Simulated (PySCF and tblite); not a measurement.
The numbers below are computed, except where a source is named.
**Dynamics report: rotation**

System: C3H4O2, numbered as in [O:1]=[CH:2]/[CH:3]=[CH:4]/[OH:5].

Motion: rotation about the C4–O5 bond (torsion C3–C4–O5–H from 0° to 180°, rising). Level: PBE0/pcSseg-2 + D3(BJ) on GFN2-xTB stationary points, with GFN2-xTB thermal terms. Rate constants are transition-state-theory values, counting equivalent paths, without tunnelling. (PySCF 2.14 with density fitting, tblite 0.8.)

```json
{"point": "start", "symmetry": "Cs", "E(GFN2) kcal/mol": "0.0", "E(DFT) kcal/mol": "0.0", "ZPE change kcal/mol": "0.00", "lowest mode cm⁻¹": "139", "dipole D": "3.63"}
{"point": "saddle", "symmetry": "C1", "E(GFN2) kcal/mol": "10.1", "E(DFT) kcal/mol": "8.1", "ZPE change kcal/mol": "-1.16", "lowest mode cm⁻¹": "587i", "dipole D": "3.83"}
{"point": "end", "symmetry": "Cs", "E(GFN2) kcal/mol": "3.6", "E(DFT) kcal/mol": "1.5", "ZPE change kcal/mol": "-0.25", "lowest mode cm⁻¹": "136", "dipole D": "5.51"}
```

```
Electronic barrier                                      : 8.1 kcal/mol
Barrier with zero-point energy                          : 6.9 kcal/mol
ΔH‡ (298 K)                                             : 6.8 kcal/mol
ΔS‡ (298 K, symmetry apart)                             : -0.1 cal/(mol K)
Paths                                                   : 2 equivalent paths
End point                                               : a different minimum
Mean lifetime of the start against this motion at 298 K : 9.2 ns
Cost                                                    : 65 s on 1 thread of Intel Xeon @ 2.60GHz, shared host (rough), peak memory 0.86 GiB, launched as `OMP_NUM_THREADS=1 python ens_run.py task.json out`
```

```tsv
T/K	ΔG‡ kcal/mol	k s⁻¹	ΔG kcal/mol	k back s⁻¹
150	6.9	565	1.3	4.2×10⁴
200	6.9	2.5×10⁵	1.3	6×10⁶
250	6.9	9.9×10⁶	1.2	1.2×10⁸
298	6.9	1.1×10⁸	1.2	8.7×10⁸
350	6.9	7×10⁸	1.2	4×10⁹
400	6.9	2.7×10⁹	1.2	1.2×10¹⁰
500	7.0	1.8×10¹⁰	1.1	5.5×10¹⁰
```

ΔG and ΔG‡ leave out symmetry numbers and mirror images; rates count paths: 2 out, 2 back.
